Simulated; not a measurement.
## Molecular dynamics of CH₆AlN

input.yaml

```yaml
crystal:
  periodic: [false, false, false]
  atoms:
    - { symbol: Al, position_ang: [-0.856769, 0.669559, -0.240018] }
    - { symbol: "N", position_ang: [0.335893, 0.106143, 1.242931] }
    - { symbol: C, position_ang: [0.179631, -0.446266, -1.328978] }
    - { symbol: H, position_ang: [0.523239, -0.610654, 0.218476] }
    - { symbol: H, position_ang: [-2.296983, 1.227806, 0.173909] }
    - { symbol: H, position_ang: [1.098486, 0.667005, 1.648092] }
    - { symbol: H, position_ang: [-0.053263, -0.485639, 1.987725] }
    - { symbol: H, position_ang: [-0.176103, -0.973053, -2.236149] }
    - { symbol: H, position_ang: [1.24577, -0.1549, -1.465886] }
magnetization:
  spin_polarized: true
basis:
  gaussian: { orbitals: def2-SVP }
hamiltonian:
  xc: pbe
  dispersion: d4
md:
  timestep: 0.5
  n_steps: 200
  ensemble: nve
  temperature: 300.0
  initial_velocities: maxwell_boltzmann
  seed: 7329
```

Launched with:

```bash
$ dft run input.yaml --threads 2 --pin off --max-ram 3072MiB --backend cpu --events-out ev --progress --plain --runs-dir out
```

It starts at the highest image of a converged band. Of that band: Neighbouring images differ by up to 1.8 eV, so the band resolves the path poorly. A vibrational analysis at the climbing image gives one clearly imaginary mode, 1299i cm⁻¹: a first-order saddle point.

Output, in part (step lines, the closing report, with atoms numbered from 0):

```
md step     0: t =     0.00 fs  T =   300.0 K  F+E_penalty+E_count = -9208.70735953 eV  E_kin = 0.271446 eV  conserved = -9208.43591353 eV  (31 SCF iters)
md step     1: t =     0.50 fs  T =   287.5 K  F+E_penalty+E_count = -9208.69572717 eV  E_kin = 0.260104 eV  conserved = -9208.43562284 eV  (33 SCF iters)
md step     2: t =     1.00 fs  T =   254.9 K  F+E_penalty+E_count = -9208.66573912 eV  E_kin = 0.230682 eV  conserved = -9208.43505705 eV  (32 SCF iters)
md step     3: t =     1.50 fs  T =   211.7 K  F+E_penalty+E_count = -9208.62597789 eV  E_kin = 0.191573 eV  conserved = -9208.43440481 eV  (33 SCF iters)
md step     4: t =     2.00 fs  T =   168.7 K  F+E_penalty+E_count = -9208.58649825 eV  E_kin = 0.152636 eV  conserved = -9208.43386237 eV  (31 SCF iters)
md step     5: t =     2.50 fs  T =   135.0 K  F+E_penalty+E_count = -9208.55574912 eV  E_kin = 0.122181 eV  conserved = -9208.43356790 eV  (33 SCF iters)
md step     6: t =     3.00 fs  T =   115.9 K  F+E_penalty+E_count = -9208.53839771 eV  E_kin = 0.104846 eV  conserved = -9208.43355175 eV  (33 SCF iters)
md step     7: t =     3.50 fs  T =   111.7 K  F+E_penalty+E_count = -9208.53478758 eV  E_kin = 0.101042 eV  conserved = -9208.43374594 eV  (32 SCF iters)
[... lines left out ...]
Total energy: -9209.62535730 eV, -338.4474893724 hartree
Atom 0 at    -0.155094     0.482070    -0.202396 Å, force    -1.499932     0.363317     2.669037 eV/Å
Atom 1 at    -0.333454     0.523811     1.841987 Å, force     1.473283    -0.223512    -3.536765 eV/Å
Atom 2 at    -0.305774    -0.561373    -1.881531 Å, force    -2.893587    -3.556445     3.961338 eV/Å
Atom 3 at    -0.695736    -1.686438    -1.715994 Å, force     1.515377     1.686327    -0.327355 eV/Å
Atom 4 at    -0.849844     1.830738    -0.609562 Å, force     0.012761     0.716837    -0.004789 eV/Å
Atom 5 at    -1.297774     0.654937     2.101495 Å, force    -0.683512     0.201568     0.365350 eV/Å
Atom 6 at     0.224769     0.089244     2.570018 Å, force    -0.058972    -0.436109     0.169885 eV/Å
Atom 7 at    -1.231531    -0.180359    -2.272172 Å, force    -0.727670     1.189540    -0.612626 eV/Å
Atom 8 at     0.494320    -0.451243    -2.495006 Å, force     2.862252     0.058478    -2.684075 eV/Å
Dipole moment:     0.191598    -0.333681     0.013897 e Å
```

The steps, from the saved trajectory:

```tsv
time (fs)	T (K)	potential energy less start (eV)	conserved less start (meV/atom)
0.0	300	0.000	0.00
3.0	116	0.169	0.26
6.0	167	0.121	0.11
9.0	221	0.074	0.26
12.0	593	-0.263	0.19
15.0	1023	-0.654	0.09
18.0	1495	-1.085	-0.35
21.0	1175	-0.790	0.21
24.0	1448	-1.038	0.11
27.0	1763	-1.323	0.00
30.0	1951	-1.497	-0.27
33.0	1590	-1.166	0.09
36.0	1544	-1.125	0.11
39.0	1693	-1.257	0.39
42.0	2121	-1.649	-0.15
45.0	1883	-1.432	0.05
48.0	1857	-1.410	-0.15
51.0	1720	-1.282	0.29
54.0	1898	-1.446	0.03
57.0	1534	-1.116	0.11
60.0	1467	-1.057	-0.05
63.0	1864	-1.419	-0.34
66.0	1840	-1.391	0.22
69.0	1933	-1.478	0.02
72.0	1764	-1.325	-0.03
75.0	1810	-1.370	-0.45
78.0	1457	-1.048	-0.08
81.0	1143	-0.762	0.13
84.0	958	-0.593	0.28
87.0	1323	-0.928	-0.28
90.0	1434	-1.027	-0.15
93.0	1390	-0.986	-0.02
96.0	1212	-0.823	0.19
99.0	1210	-0.820	0.36
```

All steps were run. The conserved energy stayed within 0.54 meV per atom of its start (net change 0.17 meV per atom), so the integration is sound. The system heated up, since it started high on the potential surface and ran downhill. A run of 0.1 ps of so small a system gives no equilibrium averages. The orbitals stay closed-shell, which can raise the energy where a bond breaks towards radicals; this wasn't checked here.

The step under study would form N2–H4 and break Al1–N2, C3–H4. These pairs go: N2–H4 1.26 → 4.20 Å, Al1–N2 1.98 → 2.05 Å, C3–H4 1.59 → 1.20 Å. In the last frame they stand as before the step (other bonds may differ from the relaxed reactants and products). It ends as one piece, CH6AlN. Pairs count as bonded within 1.25 times the sum of covalent radii (0.12 Å more for H–H).

Last frame:

```xyz
9
Properties=species:S:1:pos:R:3
Al -0.155 0.482 -0.202
N -0.334 0.524 1.842
C -0.306 -0.561 -1.881
H -0.696 -1.686 -1.716
H -0.850 1.831 -0.610
H -1.298 0.655 2.102
H 0.225 0.089 2.570
H -1.232 -0.180 -2.272
H 0.494 -0.451 -2.495
```

Time of the run: 8.3 min on 2 threads of Arm Neoverse N1, on a shared host, peak memory 0.17 GiB.
